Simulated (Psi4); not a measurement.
# MP2/def2-TZVPPD run of HBS (hydrogen boron sulfide)

Aim: the energy change on altering one bond length of HBS (hydrogen boron sulfide) at MP2/def2-TZVPPD, from 2 runs. 

The results are computed with Psi4 1.11.

### 1 Starting point

The species is HBS (3 atoms), meant as a singlet with charge 0. As SMILES, `B=S`. Geometry: relaxed at PBE0-D4/def2-TZVP.

Bond lengths: B1–S2 1.598 Å, B1–H3 1.175 Å. Angles: S2–B1–H3 180.0°.

### 2 A single-point energy at MP2/def2-TZVPPD

bhs.xyz reads:

```xyz
3
BHS
B     -0.038660    -0.014560     0.134750
S      0.399170     0.147640    -1.393290
H     -0.360510    -0.133080     1.258530
```

run_ase.py reads:

```python
import numpy as np
from ase.calculators.psi4 import Psi4
from ase.io import read

atoms = read('bhs.xyz')
calc = Psi4(atoms=atoms, method='mp2', basis='def2-TZVPPD', memory='2200MB', num_threads=1, charge=0, multiplicity=1, label='calc')
calc.psi4.set_options({'puream': True, 'e_convergence': 1e-09, 'd_convergence': 1e-08, 'scf_type': 'pk', 'num_frozen_docc': 6, 'mp2_type': 'conv'})
atoms.calc = calc

print(f'energy: {atoms.get_potential_energy():.6f} eV')
```

The run is started by

```console
$ python run_ase.py
```

calc.dat:

```text
[...]
  Running in c1 symmetry.
[...]
  Nuclear repulsion =   31.801084826958359
[...]
  Multiplicity = 1
[...]
  Nalpha       = 11
  Nbeta        = 11
[...]
    Number of basis functions: 105
[...]
   @RHF iter   1:  -422.80977045693390   -6.66008e-01   2.38588e-03 ADIIS/DIIS
[...]
   @RHF iter  10:  -422.83044700491979   -2.50111e-12   2.58557e-09 DIIS
[...]
    Orbital Energies [Eh]
    ---------------------
    Doubly Occupied:
       1A    -91.941627     2A     -8.949581     3A     -7.675552
       4A     -6.630641     5A     -6.629416     6A     -6.629416
       7A     -0.969058     8A     -0.659068     9A     -0.520505
      10A     -0.402779    11A     -0.402779
[...]
  @RHF Final Energy:  -422.83044700491979
   => Energetics <=
    Nuclear Repulsion Energy =             31.8010848269583590
    One-Electron Energy =                -646.4422165240306413
    Two-Electron Energy =                 191.8106846921525062
    Total Energy =                       -422.8304470049197903
[...]
 Multipole Moments:
 ------------------------------------------------------------------------------------
     Multipole            Electronic (a.u.)      Nuclear  (a.u.)        Total (a.u.)
 ------------------------------------------------------------------------------------
 L = 1.  Multiply by 2.5417464519 to convert [e a0] to [Debye]
 Dipole X            :          0.0775429           -0.2933423           -0.2157994
 Dipole Y            :          0.0280640           -0.1080037           -0.0799397
 Dipole Z            :         -0.2711040            1.0242550            0.7531510
 Magnitude           :                                                    0.7875253
[...]
	SCS-MP2 Total Energy (a.u.)        :  -423.09397346796374
	SOS-MP2 Total Energy (a.u.)        :  -423.07381726912314
	SCSN-MP2 Total Energy (a.u.)       :  -422.93687173479788
[...]
	SOS-PI-MP2 Total Energy (a.u.)     :  -423.11437897982375
[...]
	MP2 Total Energy (a.u.)            :  -423.09372415494425
[...]
```

The script printed:

```text
energy: -11512.966652 eV
```

Wall time 30 s (1 thread of Intel Xeon at 2.50GHz (Skylake/Cascade Lake), shared host); peak memory 0.68 GiB.

### 3 The distorted shape

bhs.xyz reads:

```xyz
3
BHS
B      0.009618     0.003218    -0.033820
S      0.447448     0.165418    -1.561860
H     -0.360510    -0.133080     1.258530
```

bhs.py reads:

```python
import psi4

psi4.set_memory(2200000000)
psi4.set_num_threads(1)
psi4.set_output_file('bhs.out', False)

with open('bhs.xyz') as f:
    atoms = ''.join(f.readlines()[2:])
m = psi4.geometry('0 1\n' + atoms + 'symmetry c1')

options = {'basis': 'def2-TZVPPD', 'reference': 'rhf', 'puream': True, 'e_convergence': 1e-09, 'd_convergence': 1e-08, 'scf_type': 'pk', 'num_frozen_docc': 6, 'mp2_type': 'conv'}
psi4.set_options(options)

E = psi4.energy("mp2")
print(f'mp2 energy: {E:.10f} Eh')
```

The run is started by

```console
$ python bhs.py
```

bhs.out:

```text
[...]
  Running in c1 symmetry.
[...]
  Nuclear repulsion =   31.324854810120019
[...]
  Multiplicity = 1
[...]
  Nalpha       = 11
  Nbeta        = 11
[...]
    Number of basis functions: 105
[...]
   @RHF iter   1:  -422.79407327222759   -6.83977e-01   2.46389e-03 DIIS/ADIIS
[...]
   @RHF iter  10:  -422.81679542208576   -3.58114e-12   2.58451e-09 DIIS
[...]
    Orbital Energies [Eh]
    ---------------------
    Doubly Occupied:
       1A    -91.944116     2A     -8.952021     3A     -7.692272
       4A     -6.633077     5A     -6.631815     6A     -6.631815
       7A     -0.971693     8A     -0.619208     9A     -0.514929
      10A     -0.404900    11A     -0.404900
[...]
  @RHF Final Energy:  -422.81679542208576
   => Energetics <=
    Nuclear Repulsion Energy =             31.3248548101200193
    One-Electron Energy =                -645.4818102489409739
    Two-Electron Energy =                 191.3401600167352115
    Total Energy =                       -422.8167954220857609
[...]
 Multipole Moments:
 ------------------------------------------------------------------------------------
     Multipole            Electronic (a.u.)      Nuclear  (a.u.)        Total (a.u.)
 ------------------------------------------------------------------------------------
 L = 1.  Multiply by 2.5417464519 to convert [e a0] to [Debye]
 Dipole X            :          0.4820601           -1.2295574           -0.7474972
 Dipole Y            :          0.0492198           -0.1267926           -0.0775728
 Dipole Z            :         -0.0000000           -0.0000000           -0.0000000
 Magnitude           :                                                    0.7515116
[...]
	SCS-MP2 Total Energy (a.u.)        :  -423.08155546613767
	SOS-MP2 Total Energy (a.u.)        :  -423.08170854232048
	SCSN-MP2 Total Energy (a.u.)       :  -422.92358266252018
[...]
	SOS-PI-MP2 Total Energy (a.u.)     :  -423.10208647464623
[...]
	MP2 Total Energy (a.u.)            :  -423.08124931377188
[...]
```

On the terminal:

```text
mp2 energy: -423.0812493138 Eh
```

It took 26 s on 1 thread of Intel Xeon at 2.50GHz (Skylake/Cascade Lake), shared host; peak memory 0.66 GiB.

### 4 Summary of results

At MP2/def2-TZVPPD, 6 core orbitals frozen:

| quantity | value |
| --- | --- |
| first shape: total energy | -423.09372 Eh |
| first shape: HOMO energy (Hartree–Fock orbitals) | -10.96 eV |
| first shape: LUMO energy (Hartree–Fock orbitals) | 1.11 eV |
| first shape: HOMO–LUMO gap (Hartree–Fock orbitals) | 12.07 eV |
| first shape: correlation energy (6 core orbitals frozen) | -263.3 mEh |
| distorted shape: total energy | -423.08125 Eh |
| distorted shape: HOMO energy (Hartree–Fock orbitals) | -11.02 eV |
| distorted shape: LUMO energy (Hartree–Fock orbitals) | 1.17 eV |
| distorted shape: HOMO–LUMO gap (Hartree–Fock orbitals) | 12.19 eV |
| distorted shape: correlation energy (6 core orbitals frozen) | -264.5 mEh |
| energy change with the B1–H3 bond stretched from 1.175 to 1.351 Å | 0.339 eV |

What this shows: With the B1–H3 bond stretched from 1.175 to 1.351 Å the energy rises by 0.34 eV (32.8 kJ/mol). The first shape isn't relaxed at this level, so the change isn't measured from a minimum.
